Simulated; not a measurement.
AlGaPH⁺ (H-bridged), quartet: the ladder up to UCCSDT(Q)

Geometry: that of the AlGaPH (H-bridged), triplet, kept fixed.

```xyz
4

Ga   -0.0001   -0.3767    2.2278
Al   -0.0018   -0.2464   -0.4066
P     0.0003   -0.3980   -2.5793
H     0.0016    1.0211    0.7581
```

Basis cc-pVDZ. Only valence electrons are correlated (noble-gas cores and the filled d shells of p-block atoms frozen), which leaves 11 electrons in 44 orbitals. R marks a restricted (for open shells ROHF) determinant, U an unrestricted one. No spin–orbit coupling is included, and no scalar relativity.

Full CI isn't at hand for all of this; UCCSDT(Q) serves as the reference, and is uncertain by the last step of the cluster series or more.

- UHF ⟨S²⟩: 3.801
- T1 diagnostic (RCCSD): 0.0308
- largest doubles amplitude (RCCSD): 0.035
- T1 diagnostic (UCCSD): 0.0285

From what is known of these methods and the diagnostics, rank them by the size of their error in total energy against UCCSDT(Q) in cc-pVDZ, smallest first (an estimate: the text doesn't fix the numbers).
A. UCCSD(T)
B. UCCSD
C. UMP2
D. UCCSDT
E. UHF

D (1.2 kJ/mol), A (5.9 kJ/mol), B (23.1 kJ/mol), C (141.1 kJ/mol), E (545.8 kJ/mol).

All errors are against UCCSDT(Q) in cc-pVDZ. Within each family the higher level lies nearer, as is usual though not guaranteed.

Cost: 107 timed runs behind this (inputs of 4 atoms; 4 unconverged or failed) lasted 4.9 s to 8.5 min of wall time each (median 39 s), on one thread of Arm Neoverse N1. Among them: CCSD(T)/cc-pVDZ (14 runs), 15 s to 2.3 min each; CCSDT(Q)/cc-pVDZ (11 runs), 1.8 to 8.5 min each. The times give a sense of scale, and aren't a controlled comparison. The hosts were shared, so the times are rough. The program was a development build.
